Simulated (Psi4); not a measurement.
# BH3O2 (SMILES OBO) at B3LYP/pcseg-2 (sweep point 3)

What is the vertical singlet–triplet gap of BH3O2 at B3LYP/pcseg-2 (sweep point 3)? 

The results are computed with Psi4 1.11.

### Step 1. Starting point

BH3O2 has 6 atoms, charge 0, and is taken as a singlet. As SMILES, `OBO`. The coordinates come from a PBE0-D4/def2-TZVP relaxation. This is one conformer, not always the lowest.

Bond lengths: O1–B2 1.356 Å, B2–O3 1.356 Å, O1–H4 0.958 Å, B2–H5 1.204 Å, O3–H6 0.958 Å. Angles: O1–B2–O3 116.8°, O1–B2–H5 121.6°, O3–B2–H5 121.6°, B2–O1–H4 112.7°, B2–O3–H6 112.7°.

### Step 2. A single-point energy at B3LYP/pcseg-2 (sweep point 3)

The input, job.dat:

```
memory 1.6 GB

molecule mol {
  0 1
  O     -1.176200    -0.524500    -0.251800
  B      0.049500     0.028100    -0.072900
  O      0.580600    -0.053800     1.172500
  H     -1.494700    -0.433500    -1.150600
  H      0.637800     0.565600    -0.976100
  H      1.445200     0.354100     1.232800
  symmetry c1
}

set basis pcseg-2
set puream true
set scf_type pk
set dft_radial_points 99
set dft_spherical_points 590

result = energy('b3lyp')
```

Started as:

```console
psi4 -i job.dat -o job.out -n 1
```

job.out:

```text
[...]
  Running in c1 symmetry.
[...]
  Nuclear repulsion =   66.705244531398947
[...]
  Multiplicity = 1
[...]
  Nalpha       = 12
  Nbeta        = 12
[...]
    Number of basis functions: 132
[...]
   @RKS iter   1:  -176.95755091043753   -3.74295e-01   7.29855e-03 ADIIS/DIIS
[...]
   @RKS iter   7:  -177.29152678987631   -3.14345e-07   6.18176e-07 DIIS
[...]
    Orbital Energies [Eh]
    ---------------------
    Doubly Occupied:
       1A    -19.140506     2A    -19.140485     3A     -6.786412
       4A     -1.046177     5A     -1.019862     6A     -0.597957
       7A     -0.503386     8A     -0.474295     9A     -0.402443
      10A     -0.398711    11A     -0.334781    12A     -0.330110
[...]
  @RKS Final Energy:  -177.29152678987631
   => Energetics <=
    Nuclear Repulsion Energy =             66.7052445313989466
    One-Electron Energy =                -374.5957595644232470
    Two-Electron Energy =                 148.7579338970495257
    DFT Exchange-Correlation Energy =     -18.1589456539015366
    Empirical Dispersion Energy =           0.0000000000000000
    VV10 Nonlocal Energy =                  0.0000000000000000
    Total Energy =                       -177.2915267898763148
[...]
 Multipole Moments:
 ------------------------------------------------------------------------------------
     Multipole            Electronic (a.u.)      Nuclear  (a.u.)        Total (a.u.)
 ------------------------------------------------------------------------------------
 L = 1.  Multiply by 2.5417464519 to convert [e a0] to [Debye]
 Dipole X            :         -0.3955695            0.8419988            0.4464293
 Dipole Y            :         -0.3614513            0.7692828            0.4078315
 Dipole Z            :          0.6071968           -1.2927503           -0.6855535
 Magnitude           :                                                    0.9141167
[...]
```

It took 14 s on 1 thread of AMD EPYC 9R14 (Zen 4), shared host; peak memory 0.92 GiB.

### Step 3. The triplet at the same level

The input, input.dat:

```
memory 1600 MB

molecule system {
  0 3
  O     -1.176200    -0.524500    -0.251800
  B      0.049500     0.028100    -0.072900
  O      0.580600    -0.053800     1.172500
  H     -1.494700    -0.433500    -1.150600
  H      0.637800     0.565600    -0.976100
  H      1.445200     0.354100     1.232800
  symmetry c1
}

set globals {
  reference uks
  puream true
  scf_type pk
  dft_radial_points 99
  dft_spherical_points 590
  maxiter 150
}

e, wfn = energy('b3lyp/pcseg-2', return_wfn=True)
print_variables()
```

Started as:

```console
psi4 -i input.dat -o output.dat -n 1
```

output.dat:

```text
[...]
  Running in c1 symmetry.
[...]
  Nuclear repulsion =   66.705244531398947
[...]
  Multiplicity = 3
[...]
  Nalpha       = 13
  Nbeta        = 11
[...]
    Number of basis functions: 132
[...]
   @UKS iter   1:  -176.67800058281722   -9.47446e-02   7.01118e-03 ADIIS/DIIS
[...]
   @UKS iter  10:  -177.01513661001735   -5.25329e-07   9.48205e-07 DIIS
[...]
   @S^2 Observed:                2.005334512E+00
[...]
    Orbital Energies [Eh]
    ---------------------
    Alpha Occupied:
       1A    -19.176153     2A    -19.176147     3A     -6.774418
       4A     -1.077334     5A     -1.052671     6A     -0.621562
       7A     -0.540160     8A     -0.528153     9A     -0.452056
      10A     -0.426490    11A     -0.398073    12A     -0.368042
      13A     -0.067808
    Alpha Virtual:
      14A     -0.001031    15A      0.012220    16A      0.057008
      17A      0.097389    18A      0.100420    19A      0.120498
      20A      0.131365    21A      0.261840    22A      0.272543
      23A      0.307493    24A      0.316977    25A      0.334264
[...]
  @UKS Final Energy:  -177.01513661001735
   => Energetics <=
    Nuclear Repulsion Energy =             66.7052445313989466
    One-Electron Energy =                -373.8713240152166009
    Two-Electron Energy =                 148.2481937930251945
    DFT Exchange-Correlation Energy =     -18.0972509192248907
    Empirical Dispersion Energy =           0.0000000000000000
    VV10 Nonlocal Energy =                  0.0000000000000000
    Total Energy =                       -177.0151366100173504
[...]
 Multipole Moments:
 ------------------------------------------------------------------------------------
     Multipole            Electronic (a.u.)      Nuclear  (a.u.)        Total (a.u.)
 ------------------------------------------------------------------------------------
 L = 1.  Multiply by 2.5417464519 to convert [e a0] to [Debye]
 Dipole X            :         -0.4682460            0.8419988            0.3737528
 Dipole Y            :         -0.4275600            0.7692828            0.3417228
 Dipole Z            :          0.7188282           -1.2927503           -0.5739221
 Magnitude           :                                                    0.7654098
[...]
```

Run time: 26 s. Hardware: 1 thread of AMD EPYC 9R14 (Zen 4), shared host; peak memory 0.93 GiB.

### Step 4. Outcome

Level: B3LYP/pcseg-2 (sweep point 3).

| quantity | value |
| --- | --- |
| singlet: total energy | -177.29153 Eh |
| singlet: dipole moment | 2.32 D |
| singlet: HOMO energy | -8.98 eV |
| singlet: LUMO energy | 0.25 eV |
| singlet: HOMO–LUMO gap | 9.24 eV |
| triplet: total energy | -177.01514 Eh |
| triplet: dipole moment | 1.95 D |
| triplet: HOMO energy (highest over α and β) | -1.85 eV |
| triplet: ⟨S²⟩ | 2.005 |
| vertical energy of the triplet above the singlet | 7.521 eV |

**Reading.** At this shape the triplet lies 7.52 eV (173 kcal/mol) above the singlet.
